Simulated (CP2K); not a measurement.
# PM6 run of Al2H4S (SMILES [AlH2][S][AlH2])

Aim: the vertical electron affinity of Al2H4S at PM6, from 2 runs. 

Program for the calculation: CP2K 2026.2.

3 further runs of the same task are left out: 2 that didn't finish, 1 set aside as unsound or not needed.

## 1. The molecule

Al2H4S: 7 atoms, total charge 0, spin state singlet. SMILES: `[AlH2][S][AlH2]`. Geometry: a GFN2-xTB relaxation, a rough one for these elements and not checked as a minimum.

Bond lengths: Al1–S2 2.170 Å, S2–Al3 2.171 Å, Al1–H4 1.535 Å, Al1–H5 1.535 Å, Al3–H6 1.535 Å, Al3–H7 1.535 Å. Angles: Al1–S2–Al3 156.2°, S2–Al1–H4 119.8°, S2–Al1–H5 119.8°, S2–Al3–H6 120.2°, S2–Al3–H7 119.4°, H4–Al1–H5 120.3°, H6–Al3–H7 120.4°.

## 2. The energy at PM6

File qs.inp:

```
&GLOBAL
   PROJECT_NAME qs
   RUN_TYPE ENERGY
   PRINT_LEVEL MEDIUM
&END GLOBAL
&FORCE_EVAL
   METHOD Quickstep
   &DFT
      CHARGE 0
      MULTIPLICITY 1
      &QS
         METHOD PM6
         EPS_DEFAULT 1.0E-10
         &SE
            &COULOMB
               CUTOFF [angstrom] 50
               RC_RANGE [angstrom] 0
            &END COULOMB
            &EXCHANGE
               CUTOFF [angstrom] 50
               RC_RANGE [angstrom] 0
            &END EXCHANGE
         &END SE
      &END QS
      ! isolated system
      &POISSON
         PERIODIC NONE
         POISSON_SOLVER ANALYTIC
      &END POISSON
      ! SCF settings
      &SCF
         SCF_GUESS ATOMIC
         EPS_SCF 1.0E-06
         MAX_SCF 50
         &OT ON
            MINIMIZER DIIS
            PRECONDITIONER FULL_ALL
         &END OT
         &OUTER_SCF
            EPS_SCF 1.0E-06
            MAX_SCF 10
         &END OUTER_SCF
      &END SCF
      ! extra output
      &PRINT
         &MOMENTS
            PERIODIC F
            REFERENCE COM
            MAX_MOMENT 1
         &END MOMENTS
         &MO_CUBES
            NLUMO 1
            NHOMO -1
            WRITE_CUBE F
         &END MO_CUBES
         &HIRSHFELD OFF
         &END HIRSHFELD
      &END PRINT
   &END DFT
   &SUBSYS
      &CELL
         ABC [angstrom] 15.3 13.3 14.5
         PERIODIC NONE
      &END CELL
      &COORD
         Al    -1.772540     0.471020    -1.070640
         S     -0.235450    -0.294280     0.256850
         Al     1.764580    -0.480580     1.080010
         H     -2.061960    -0.246530    -2.396090
         H     -2.608350     1.687080    -0.648770
         H      2.261320     0.516790     2.135640
         H      2.652400    -1.653510     0.643000
      &END COORD
      &TOPOLOGY
         &CENTER_COORDINATES
         &END CENTER_COORDINATES
      &END TOPOLOGY
   &END SUBSYS
&END FORCE_EVAL
```

On the command line:

```console
$ OMP_NUM_THREADS=1 cp2k.psmp qs.inp > qs.out
```

The log of the run:

```text
CP2K| version string:                                       CP2K version 2026.2
[...]
 GLOBAL| Method name                                                        CP2K
[...]
 GLOBAL| Run type                                                         ENERGY
[...]
                             - Atoms:                                          7
[...]
                             - Spherical basis functions:                     31
[...]
 Number of electrons:                                                         16
[...]
     1 OT DIIS     0.15E+00    0.0     0.30191472        -9.2824107034 -9.28E+00
[...]
    42 OT DIIS     0.15E+00    0.0     0.00000090       -12.0178741211 -5.61E-11
  *** SCF run converged in    42 steps ***
  Core-core repulsion energy [eV]:                            471.87226478581869
  Core Hamiltonian energy [eV]:                              -504.43004854813671
  Two-electron integral energy [eV]:                         -588.93040417441603
  Electronic energy [eV]:                                    -798.89525063534472
  Total energy [eV]:                                         -327.02298584952604
  Atomic reference energy [eV]:                               331.66572805941991
  Heat of formation [kcal/mol]:                               107.06418728510909
[...]
 SE_DIPOLE| Moment [Debye]         -0.64980041      -0.82526662       0.69683585
 SE_DIPOLE| Derivative [a.u.]       0.00000000       0.00000000       0.00000000
 *** WARNING in qs_scf_post_se.F:140 :: Printing of MO cube files not ***
 *** implemented for Semi-Empirical method.                           ***
 ENERGY| Total FORCE_EVAL ( QS ) energy [hartree]            -12.017874121118368
[...]
```

Wall time 1.9 s (1 thread of AMD EPYC 7R43 (Zen 3), shared host); peak memory 0.18 GiB.

## 3. The doublet anion

File calc.inp:

```
&GLOBAL
   PROJECT_NAME calc
   RUN_TYPE ENERGY
   PRINT_LEVEL MEDIUM
&END GLOBAL

&FORCE_EVAL
   METHOD Quickstep
   &DFT
      CHARGE -1
      MULTIPLICITY 2
      LSD T
      &QS
         METHOD PM6
         EPS_DEFAULT 1.0E-10
         &SE
            &COULOMB
               CUTOFF [angstrom] 50
               RC_RANGE [angstrom] 0
            &END COULOMB
            &EXCHANGE
               CUTOFF [angstrom] 50
               RC_RANGE [angstrom] 0
            &END EXCHANGE
         &END SE
      &END QS
      ! isolated system
      &POISSON
         PERIODIC NONE
         POISSON_SOLVER ANALYTIC
      &END POISSON
      ! self-consistent field
      &SCF
         SCF_GUESS ATOMIC
         EPS_SCF 1.0E-06
         MAX_SCF 100
         ADDED_MOS 4
         &DIAGONALIZATION
            ALGORITHM STANDARD
         &END DIAGONALIZATION
         &MIXING
            METHOD DIRECT_P_MIXING
            ALPHA 0.4
         &END MIXING
      &END SCF
      ! extra output
      &PRINT
         &MOMENTS
            PERIODIC F
            REFERENCE COM
            MAX_MOMENT 1
         &END MOMENTS
         &MO ON
            ENERGIES T
            OCCUPATION_NUMBERS T
            NDIGITS 6
            &EACH
               QS_SCF 0
            &END EACH
            ADD_LAST NUMERIC
         &END MO
         &HIRSHFELD OFF
         &END HIRSHFELD
      &END PRINT
   &END DFT
   ! atoms, cell and kinds
   &SUBSYS
      ! vacuum box
      &CELL
         ABC 15.3 13.3 14.5
         PERIODIC NONE
      &END CELL
      &COORD
         Al    -1.772540     0.471020    -1.070640
         S     -0.235450    -0.294280     0.256850
         Al     1.764580    -0.480580     1.080010
         H     -2.061960    -0.246530    -2.396090
         H     -2.608350     1.687080    -0.648770
         H      2.261320     0.516790     2.135640
         H      2.652400    -1.653510     0.643000
      &END COORD
      &TOPOLOGY
         &CENTER_COORDINATES
         &END CENTER_COORDINATES
      &END TOPOLOGY
   &END SUBSYS
&END FORCE_EVAL
```

On the command line:

```console
$ OMP_NUM_THREADS=1 cp2k.psmp -i calc.inp > calc.out 2>&1
```

The log of the run:

```text
CP2K| version string:                                       CP2K version 2026.2
[...]
 GLOBAL| Method name                                                        CP2K
[...]
 GLOBAL| Run type                                                         ENERGY
[...]
                             - Atoms:                                          7
[...]
                             - Spherical basis functions:                     31
[...]
 Number of electrons:                                                          9
[...]
     1 P_Mix/Diag. 0.40E+00    0.0     0.31444432        -6.8721273937 -6.87E+00
[...]
    24 DIIS/Diag.  0.55E-06    0.0     0.00000075       -12.0485447129 -1.33E-11
  *** SCF run converged in    24 steps ***
  Core-core repulsion energy [eV]:                            471.87226478581869
  Core Hamiltonian energy [eV]:                              -530.25613570909127
  Two-electron integral energy [eV]:                         -538.94740834413119
  Electronic energy [eV]:                                    -799.72983988115686
  Total energy [eV]:                                         -327.85757509533812
  Atomic reference energy [eV]:                               331.66572805941991
  Heat of formation [kcal/mol]:                                87.81810053720729
[...]
 SE_DIPOLE| Moment [Debye]         -0.83076666      -1.01175065       0.90691805
 SE_DIPOLE| Derivative [a.u.]       0.00000000       0.00000000       0.00000000
 ENERGY| Total FORCE_EVAL ( QS ) energy [hartree]            -12.048544712890237
[...]
```

It took 1.3 s on 1 thread of AMD EPYC 7R43 (Zen 3), shared host; peak memory 0.18 GiB.

## 4. Outcome

Level: PM6.

| quantity | value |
| --- | --- |
| singlet Al2H4S: total energy | -12.01787 Eh |
| singlet Al2H4S: dipole moment | 1.26 D |
| singlet Al2H4S: heat of formation | 107.1 kcal/mol |
| doublet anion: total energy | -12.04854 Eh |
| doublet anion: HOMO energy (highest over α and β) | -1.24 eV |
| doublet anion: LUMO energy (lowest over α and β) | 5.11 eV |
| doublet anion: heat of formation | 87.8 kcal/mol |
| vertical electron affinity (to the doublet anion) | 0.835 eV |

At fixed nuclei the extra electron is bound by 0.83 eV (80.5 kJ/mol). A minimal valence basis can't be trusted even for the sign of an electron affinity.
